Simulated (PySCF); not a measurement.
**doublet HNO+: levels of theory compared**

We compute a comparison of 6 runs (U-wB97X-V/STO-6G, UB3LYP/STO-6G, UPBE/STO-6G, USVWN5/STO-6G, NEVPT2(11,9)/STO-6G, NEVPT2(3,3)/STO-6G) of doublet HNO+. Input form: a Python script.

Program for the calculation: PySCF 2.14.0.

10 further runs of the same task are left out: 1 that didn't finish, 9 set aside as unsound or not needed.

## Step 1: The system as given

HNO+: 3 atoms, total charge +1, spin state doublet. SMILES of the parent species: `N=O`. The shape is that of a PBE0-D4/def2-TZVP optimisation. That shape belongs to the parent species and isn't relaxed for this state.

Bond lengths: N1–O2 1.190 Å, N1–H3 1.063 Å. Angles: O2–N1–H3 108.9°.

## Step 2: A single-point energy at U-wB97X-V/STO-6G (run 1)

job.py

```python
from pyscf import gto, dft

mol = gto.Mole()
mol.atom = [
    ('N', (-0.283700, 0.312790, -0.117160)),
    ('O', (0.755300, 0.397200, 0.456500)),
    ('H', (-0.471600, -0.709980, -0.339350)),
]
mol.verbose = 4
mol.charge = 1
mol.spin = 1
mol.max_memory = 1860
mol.basis = 'sto-6g'
mol.build()

myscf = dft.UKS(mol, xc='wb97x-v')
myscf.conv_tol = 1e-10
myscf.grids.level = 5
myscf.nlcgrids.level = 1
myscf.kernel()
if not myscf.converged:
    myscf = myscf.newton().run(myscf.mo_coeff, myscf.mo_occ)

energy = myscf.e_tot
print('E = %.10f Eh' % energy)
```

Started as:

```sh
$ OMP_NUM_THREADS=1 python job.py
```

Output:

```text
PySCF version 2.14.0

[INPUT] num. atoms = 3
[INPUT] num. electrons = 15
[INPUT] charge = 1
[INPUT] spin (= nelec alpha-beta = 2S) = 1
[INPUT] symmetry False subgroup None
[INPUT] Mole.unit = angstrom
[INPUT] Symbol           X                Y                Z      unit          X                Y                Z       unit  Magmom
[INPUT]  1 N     -0.283700000000   0.312790000000  -0.117160000000 AA   -0.536115301539   0.591087434503  -0.221400312754 Bohr   0.0
[INPUT]  2 O      0.755300000000   0.397200000000   0.456500000000 AA    1.427310141884   0.750599216677   0.862659975864 Bohr   0.0
[INPUT]  3 H     -0.471600000000  -0.709980000000  -0.339350000000 AA   -0.891194840345  -1.341667753919  -0.641278560371 Bohr   0.0

[... 52 lines left out ...]
WARN: HOMO -0.168209246216589 >= LUMO -0.168209246216587
[... 50 lines left out ...]
converged SCF energy = -129.591496422256  <S^2> = 0.75224736  2S+1 = 2.0022461
E = -129.5914964223 Eh
```

Run time: 11 s. Hardware: 1 thread of Arm Neoverse V1, shared host; peak memory 0.16 GiB.

## Step 3: A single-point energy at UB3LYP/STO-6G (run 2)

input.py

```python
from pyscf import gto, dft

mol = gto.M(
    atom='''
N     -0.536115     0.591087    -0.221400
O      1.427310     0.750599     0.862660
H     -0.891195    -1.341668    -0.641279
''',
    basis='sto-6g',
    spin=1,
    max_memory=1860,
    verbose=3,
    charge=1,
    unit='bohr',
)

calc0 = dft.UKS(mol)
calc0.xc = 'b3lyp'
calc0.conv_tol = 1e-10
calc0.grids.level = 5
calc0.kernel()
if not calc0.converged:
    calc0 = calc0.newton().run(calc0.mo_coeff, calc0.mo_occ)

etot = calc0.e_tot
print('Final energy', etot)
```

Started as:

```sh
$ OMP_NUM_THREADS=1 python input.py
```

Output:

```text
WARN: HOMO -0.181845940767587 >= LUMO -0.181845940767585

converged SCF energy = -129.606933641036  <S^2> = 0.75196228  2S+1 = 2.0019613
Final energy -129.60693364103625
```

It took 2.8 s on 1 thread of Arm Neoverse V1, shared host; peak memory 0.16 GiB.

Runs 3 to 5 aren't shown in full; the table further down has their settings and results.

## Step 4: The energy at NEVPT2(3,3)/STO-6G (run 6)

input.py

```python
import numpy
from pyscf import gto, scf, mp, mcscf, mrpt

molecule = gto.Mole()
molecule.atom = '''
N     -0.283700     0.312790    -0.117160
O      0.755300     0.397200     0.456500
H     -0.471600    -0.709980    -0.339350
'''
molecule.max_memory = 1860
molecule.basis = 'sto-6g'
molecule.spin = 1
molecule.charge = 1
molecule.verbose = 3
molecule.build()

mf = scf.ROHF(molecule)
mf.conv_tol = 1e-10
mf.kernel()
if not mf.converged:
    mf = mf.newton().run(mf.mo_coeff, mf.mo_occ)

pt = mp.MP2(scf.addons.convert_to_uhf(mf)).run()
noons, natorbs = mcscf.addons.make_natural_orbitals(pt)
print('natural occupations', numpy.round(noons[:40], 4))
cas = mcscf.CASSCF(mf, 3, 3)
cas.fix_spin_(ss=0.75)
cas.natorb = True
cas.kernel(natorbs)
e_pt2 = mrpt.NEVPT(cas).kernel()
e_final = cas.e_tot + e_pt2
print('E(%s) = %.9f' % ('NEVPT2', e_final))
```

Started as:

```sh
$ OMP_NUM_THREADS=1 python input.py
```

Output:

```text
converged SCF energy = -128.99244283248
E(UMP2) = -129.124083216068  E_corr = -0.131640383587757
E(SCS-UMP2) = -129.122183934072  E_corr = -0.129741101592092
natural occupations [2.     2.     1.9982 1.9908 1.9762 1.9699 1.9354 1.018  0.0701 0.0301
 0.0113]
CASSCF energy = -129.044899809576
CASCI E = -129.044899809576  E(CI) = -4.74278600334105  S^2 = 0.7500000
Sr    (-1)',   E = -0.00043102061006
Si    (+1)',   E = -0.01743203218125
Sijrs (0)  ,   E = -0.02291931075642
Sijr  (+1) ,   E = -0.01777236723521
Srsi  (-1) ,   E = -0.00188498765816
Srs   (-2) ,   E = -0.00014825277621
Sij   (+2) ,   E = -0.00236109683500
Sir   (0)' ,   E = -0.02913057587357
Nevpt2 Energy = -0.092079643925889
E(NEVPT2) = -129.136979454
```

Wall time 0.97 s (1 thread of Arm Neoverse V1, shared host); peak memory 0.12 GiB.

## Step 5: The series

| run | level | nlc grid | integration grid | energy (Eh) | HOMO energy (eV) | LUMO energy (eV) | ⟨S²⟩ | wall time |
| --- | --- | --- | --- | --- | --- | --- | --- | --- |
| 1 | U-wB97X-V/STO-6G | 1 | 5 | -129.591496 | -21.25 | -10.90 | 0.752 | 11 s |
| 2 | UB3LYP/STO-6G | – | 5 | -129.606934 | -18.50 | -13.85 | 0.752 | 2.8 s |
| 3 | UPBE/STO-6G | – | 5 | -129.492143 | -16.75 | -14.89 | 0.751 | 2.4 s |
| 4 | USVWN5/STO-6G | – | 5 | -128.619803 | -16.50 | -14.96 | 0.751 | 1.9 s |
| 5 | NEVPT2(11,9)/STO-6G | – | – | -129.161246 | – | – | – | 5.7 s |
| 6 | NEVPT2(3,3)/STO-6G | – | – | -129.136979 | – | – | – | 0.97 s |

## Step 6: Outcome

| quantity | value |
| --- | --- |
| run 6: total energy | -129.13698 Eh |

In words: Totals of different functionals can't be ranked against each other. In runs 1, 2, 3, 4, 5, 6 the basis is minimal, so the values are rough. All runs together took 25 s, the longest 11 s.
